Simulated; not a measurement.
**LuBrO, first-principles data**

LuBrO:
```
LuBrO
1.0
    3.78084     0.00000     0.00000
    0.00000     3.78084     0.00000
    0.00000     0.00000     9.48719
Lu Br O
2 2 2
Direct
  0.00000   0.50000   0.38260
  0.50000   0.00000   0.61740
  0.50000   0.00000   0.20506
  0.00000   0.50000   0.79494
  0.00000   0.00000   0.50000
  0.50000   0.50000   0.50000
```

Space group P4/nmm (No. 129); conventional cell a = b = 3.781 Å, c = 9.487 Å, α = β = γ = 90.00°.

Method: PBE in a plane-wave PAW code. The cell and atoms are relaxed at this level. Other levels are named where they apply.

**Cell and energy**

```yaml
volume_per_atom: 22.60 Å³
density: 6.63 g/cm³
Formation energy from the elements (no fitted shifts): -2.81 eV/atom
```

**Electronic structure**

```yaml
band_gap: 4.30 eV (direct)
valence_band_maximum: at Γ
conduction_band_minimum: at Γ
electron_effective_mass: 0.29, 0.29, 2.9 mₑ (principal values)
Hole effective mass, band 1 of 2 at the edge: 4.0 along x, 6.5 along z (mₑ)
Hole effective mass, band 2 of 2 at the edge: 0.36 along x, 6.5 along z (mₑ)
```

Measured values beside these (the calculation is for a static lattice, so differences also hold thermal and zero-point effects unless the basis says static lattice):

| quantity | measured | PBE | basis and source |
|---|---|---|---|
| V (Å³/atom) | 19.73 | 22.60 | room temperature; 293 K; as given in COD 2214421: Acta Crystallographica Section E 63, i156 (2007) |

A phase with this formula and space group has been measured at room temperature (as given in COD 2214421: Acta Crystallographica Section E 63, i156 (2007)). Symmetry was held in the PBE relaxation; whether a distortion lowers the energy is not shown. The volume lies 15 % above the measured one (room temperature; 293 K; as given in COD 2214421: Acta Crystallographica Section E 63, i156 (2007)). A crystal of weakly bound layers computed without a dispersion correction: the cell and the soft elastic constants depend strongly on that. The references are the lowest solids computed at this level, not always the standard phases (solids in place of the gases). Scalar-relativistic: spin–orbit coupling is off unless named, which matters more the heavier the elements.

Potentials: the later of the program's two PAW sets.
